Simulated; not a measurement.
Structure relaxation of In₃B₂

Method: DFT PBE, scalar-relativistic, plane waves, PAW. Cutoff 420 eV, Γ-centred k mesh, Gaussian smearing, no spin polarisation in the final step.

In₃B₂ was placed on the A-type sesquioxide structure type (P-3m1, No. 164), with B in place of La, In in place of O, at a guessed volume.

```
In B
1.0
     3.96056    0.00000    0.00000
    -1.98028    3.42995    0.00000
     0.00000    0.00000    6.16199
In B
3 2
Direct
  0.00000 0.00000 0.00000
  0.33333 0.66667 0.64500
  0.66667 0.33333 0.35500
  0.33333 0.66667 0.24500
  0.66667 0.33333 0.75500
```

Steps on the 6×6×4 mesh (5 atoms). 6 of 6 steps are shown, and the free energy counts from the last. Trial steps that were taken back and renewals of the plane-wave basis can be among the rows.

```
step  ΔF (meV/atom) V (Å³/atom) P (GPa) largest force component (eV/Å)
   1           72.1        16.74     7.29                           0.916
   2           14.9        18.09     0.56                           0.141
   3            5.5        18.56    -0.63                           0.288
   4            1.9        18.32     0.42                           0.078
   5            1.4        18.37     0.05                           0.023
   6            0.0        18.37     0.09                           0.023
```

A final relaxation ran on a 12×12×6 mesh. The relaxed crystal, P-3m1 (No. 164):

```cif
data_structure
_symmetry_space_group_name_H-M 'P-3m1'
_symmetry_Int_Tables_number 164
_cell_length_a 3.9253
_cell_length_b 3.9253
_cell_length_c 6.8331
_cell_angle_alpha 90.000
_cell_angle_beta 90.000
_cell_angle_gamma 120.000
_cell_volume 91.18
loop_
_atom_site_label
_atom_site_type_symbol
_atom_site_symmetry_multiplicity
_atom_site_Wyckoff_symbol
_atom_site_fract_x
_atom_site_fract_y
_atom_site_fract_z
_atom_site_occupancy
In1 In 1 a 0.00000 0.00000 0.00000 1
In2 In 2 d 0.33333 0.66667 0.65631 1
B1 B 2 d 0.33333 0.66667 0.24074 1
```

- Volume per atom: 18.24 Å³
- Density: 6.67 g/cm³
- Energy over the elements: 0.83 eV/atom
- Gap on the 12×12×6 mesh: 0 eV (a metal)

Energies over the elements count from the elements' standard structures at the same level, with no empirical corrections.

The final run used a 12×12×6 mesh on its 5-atom cell and 0.10 eV smearing. For metals, differences of a few meV/atom aren't resolved.

Symmetry constrained the relaxation, so the result can be a saddle point.

Cost: 3 runs of about 1.1 core-minutes in all, on Intel Xeon Platinum 8581C (Emerald Rapids) (shared hosts).